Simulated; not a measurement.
Input file:

```yaml
crystal:
  periodic: [false, false, false]
  atoms:
    - {symbol: Br, position_ang: [0.000000, 0.000000, 0.000000]}
    - {symbol: Na, position_ang: [0.000000, 0.000000, 3.530000]}
basis:
  gaussian: {orbitals: cc-pVDZ}
magnetization: {spin_polarized: false}
correlation: {method: ccsdtq, electrons: outside_noble_gas}
```

```sh
$ dft run in.yaml --threads 1 --pin off --events-out ev --progress --plain --max-ram 2393MiB
```

Output:

```
820 factors; integrals over basis functions are off by at most 8.7e-8 eV
mean field evaluation 1: about -74402.7764 eV, gradient 1.4e1 eV
mean field evaluation 2: about -74402.7788 eV, gradient 1.5e1 eV
mean field evaluation 4: about -74403.6465 eV, gradient 7.3e-1 eV
mean field evaluation 8: about -74403.6593 eV, gradient 2.7e-1 eV
mean field evaluation 16: about -74403.5483 eV, gradient 6.5e0 eV
mean field -74403.66017723 eV, -2734.2840789010 hartree, gradient 2.9e-6 eV, S^2 0.000000; 0 other end points of the search recorded, 0 dependent functions left out
19 core orbitals not correlated: weight in the atoms' cores, before any rotation towards them, 1.000 or more for the frozen orbitals, at most 0.000 for the correlated occupied ones
reference -74403.66017723 eV, -2734.2840789010 hartree; 4, 4 occupied and 22, 22 virtual orbitals, 820 factors
second order -3.26886294 eV of doubles, -0.00000000 eV of singles
cycle   1  -3.49202512 eV  change   -2.2e-1 eV  update   4.7e-2
cycle   2  -3.56588827 eV  change   -7.4e-2 eV  update   2.6e-2
cycle   3  -3.62135419 eV  change   -5.5e-2 eV  update   1.9e-2
cycle   4  -3.62029710 eV  change    1.1e-3 eV  update   9.1e-3
cycle   5  -3.61456969 eV  change    5.7e-3 eV  update   9.6e-3
cycle   6  -3.61637875 eV  change   -1.8e-3 eV  update   6.4e-3
cycle   7  -3.61706890 eV  change   -6.9e-4 eV  update   6.6e-3
cycle   8  -3.61653395 eV  change    5.3e-4 eV  update   5.1e-3
cycle   9  -3.61643496 eV  change    9.9e-5 eV  update   4.7e-3
cycle  10  -3.61654840 eV  change   -1.1e-4 eV  update   3.8e-3
cycle  11  -3.61651621 eV  change    3.2e-5 eV  update   2.1e-3
cycle  12  -3.61652586 eV  change   -9.7e-6 eV  update   6.1e-4
cycle  13  -3.61652310 eV  change    2.8e-6 eV  update   3.8e-4
cycle  14  -3.61652559 eV  change   -2.5e-6 eV  update   2.3e-4
cycle  15  -3.61652183 eV  change    3.8e-6 eV  update   1.0e-4
cycle  16  -3.61652105 eV  change    7.7e-7 eV  update   1.5e-4
cycle  17  -3.61652016 eV  change    8.9e-7 eV  update   4.0e-5
cycle  18  -3.61652012 eV  change    4.5e-8 eV  update   2.5e-5
cycle  19  -3.61652015 eV  change   -3.1e-8 eV  update   1.7e-5
cycle  20  -3.61652025 eV  change   -9.9e-8 eV  update   1.1e-5
cycle  21  -3.61652030 eV  change   -5.2e-8 eV  update   3.7e-6
cycle  22  -3.61652030 eV  change    1.4e-9 eV  update   1.8e-6
cycle  23  -3.61652031 eV  change   -1.2e-8 eV  update   1.9e-6
cycle  24  -3.61652033 eV  change   -2.2e-8 eV  update   5.2e-7
Total energy: -74407.27669756 eV, -2734.4169835718 hartree
```

Ran on 1 thread of INTEL XEON PLATINUM 8581C, shared host: 22 s wall, 0.28 GiB peak host memory.

Hardware: one thread of Intel Xeon Platinum 8581C. The machine was shared, and the program was a development build.
